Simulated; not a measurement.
A made-up structure of C3H5S (charge +1), closed shell:

```
9
angstrom
C 0.0206 0.2277 -0.9057
C -0.2660 -0.0118 0.4898
C 1.0243 -0.4499 0.0105
S -1.2303 0.0725 1.7780
H 0.1878 1.2602 -1.2052
H -0.5256 -0.3719 -1.6310
H 1.1820 -1.5228 -0.0766
H 0.1679 -0.8708 0.9343
H -2.2872 0.6874 1.1909
```

It is relaxed with PBE-D4/def2-SVP and then PBE0-D4/def2-TZVP. Atoms count as bonded within 1.22 times the sum of their covalent radii (H–H: 0.88 Å). The end point is not checked to be a true minimum.

**Question.** Does its bonding change? (A judgement: the text doesn't fix the answer.)

**Answer.** By the calculation: Yes. Formed: C3–H8; broken: C2–H8.

Where it ends: The first stage lowers the energy by 3.81 eV in 16 steps. It ends as C₃H₅S ([SH][C]1[CH2][CH2]1), total charge +1:
C1  (-0.121, 0.112, -0.840)
C2  (-0.436, -0.041, 0.562)
C3  (0.631, -0.867, 0.045)
S4  (-1.288, 0.337, 1.876)
H5  (0.364, 1.039, -1.138)
H6  (-0.849, -0.269, -1.553)
H7  (1.643, -0.626, 0.364)
H8  (0.430, -1.932, -0.052)
H9  (-2.101, 1.269, 1.321)
(Å)

Labels in which every atom is bracketed show which atoms are joined, not bond orders.

For scale, one of the runs: PBE0-D4/def2-TZVP relaxation, 160 basis functions, launched by `dft run in.yaml --threads 2 --pin off --events-out ev --progress --plain --max-ram 4352MiB`. The run took about 25 s on 2 CPU threads of an Arm Neoverse V1 (shared host).
